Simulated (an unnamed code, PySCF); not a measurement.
Molecule: C$_{3}$H$_{5}$O$_{2}$, charge 0, multiplicity 2. It need not be the lowest isomer of its formula. SMILES: [CH2]COC=O
Structure (B3LYP-D3(BJ)/def2-TZVP (unnamed code) minimum search):
```
C
H 1 1.0936
H 1 1.0987 2 106.28
O 1 1.4491 2 109.03 3 116.01
C 4 1.3370 1 116.01 2 -60.40
O 5 1.1993 4 126.02 1 0.31
H 5 1.0983 6 124.89 4 -179.93
C 1 1.4725 2 112.32 3 -123.57
H 8 1.0798 1 119.66 2 40.19
H 8 1.0798 9 119.47 1 -171.78
```
Charge 0, spin multiplicity 2.


Quantity: enthalpy of formation at 298 K (from the atomisation energy, B3LYP-D3(BJ)/def2-TZVP harmonic zero-point and thermal terms from PySCF, and the atoms' enthalpies of formation in the G2/97 table; no spin-orbit terms, and no core term in the frozen-core levels), in kcal/mol. Cores are frozen in the correlated levels unless marked. UHF or UKS for open shells. No spin-orbit coupling. Non-relativistic. The coupled-cluster limit lacks core correlation, which all-electron functionals hold. CBS(X,Y): correlation extrapolated as X^-3; Hartree-Fock from the larger set. The bracket is a focal-point correction in the basis named.

```json
[
 {"level": "HF/6-31G", "program": "unnamed code", "enthalpy of formation at 298 K (kcal/mol)": "315.6", "minus last row": "357.6"},
 {"level": "HF/cc-pVTZ", "program": "unnamed code", "enthalpy of formation at 298 K (kcal/mol)": "240.8", "minus last row": "282.8"},
 {"level": "HF/def2-TZVPD", "program": "PySCF", "enthalpy of formation at 298 K (kcal/mol)": "241.6", "minus last row": "283.6"},
 {"level": "BLYP/def2-TZVPD", "program": "unnamed code", "enthalpy of formation at 298 K (kcal/mol)": "-41.7", "minus last row": "0.3"},
 {"level": "revPBE-D3(BJ)/def2-TZVPD", "program": "unnamed code + dftd3", "enthalpy of formation at 298 K (kcal/mol)": "-46.7", "minus last row": "-4.7"},
 {"level": "r2SCAN-D3(BJ)/def2-TZVPD", "program": "unnamed code + dftd3", "enthalpy of formation at 298 K (kcal/mol)": "-52.2", "minus last row": "-10.2"},
 {"level": "B3LYP-D4/def2-TZVPD", "program": "unnamed code + dftd4", "enthalpy of formation at 298 K (kcal/mol)": "-43.9", "minus last row": "-1.9"},
 {"level": "PBE0/STO-3G", "program": "unnamed code", "enthalpy of formation at 298 K (kcal/mol)": "-143.2", "minus last row": "-101.2"},
 {"level": "PBE0-D3(BJ)/def2-TZVP", "program": "unnamed code + dftd3", "enthalpy of formation at 298 K (kcal/mol)": "-51.0", "minus last row": "-9.0"},
 {"level": "r2SCAN0-D4/def2-TZVPD", "program": "unnamed code + dftd4", "enthalpy of formation at 298 K (kcal/mol)": "-29.4", "minus last row": "12.6"},
 {"level": "B2GP-PLYP-D3(BJ)/def2-TZVPD", "program": "unnamed code + dftd3", "enthalpy of formation at 298 K (kcal/mol)": "-31.6", "minus last row": "10.4"},
 {"level": "B2PLYP-D4/def2-TZVPD", "program": "unnamed code + dftd4", "enthalpy of formation at 298 K (kcal/mol)": "-35.7", "minus last row": "6.3"},
 {"level": "PBE-QIDH/def2-TZVPD", "program": "unnamed code", "enthalpy of formation at 298 K (kcal/mol)": "-35.8", "minus last row": "6.2"},
 {"level": "MP2/STO-3G", "program": "unnamed code", "enthalpy of formation at 298 K (kcal/mol)": "54.2", "minus last row": "96.2"},
 {"level": "CCSD/STO-3G", "program": "unnamed code", "enthalpy of formation at 298 K (kcal/mol)": "34.0", "minus last row": "76.0"},
 {"level": "CCSD/6-31G", "program": "unnamed code", "enthalpy of formation at 298 K (kcal/mol)": "130.3", "minus last row": "172.3"},
 {"level": "CCSD/6-31G*", "program": "unnamed code", "enthalpy of formation at 298 K (kcal/mol)": "50.3", "minus last row": "92.3"},
 {"level": "CCSD/cc-pVDZ", "program": "unnamed code", "enthalpy of formation at 298 K (kcal/mol)": "46.8", "minus last row": "88.8"},
 {"level": "CCSD/cc-pVTZ", "program": "unnamed code", "enthalpy of formation at 298 K (kcal/mol)": "1.9", "minus last row": "43.9"},
 {"level": "CCSD(T)/6-31G", "program": "unnamed code", "enthalpy of formation at 298 K (kcal/mol)": "122.1", "minus last row": "164.1"},
 {"level": "RI-MP2/CBS(cc-pVTZ,cc-pVQZ)+[CCSD(T)-MP2]/cc-pVTZ", "program": "unnamed code", "enthalpy of formation at 298 K (kcal/mol)": "-42.0", "minus last row": "0.0"}
]
```
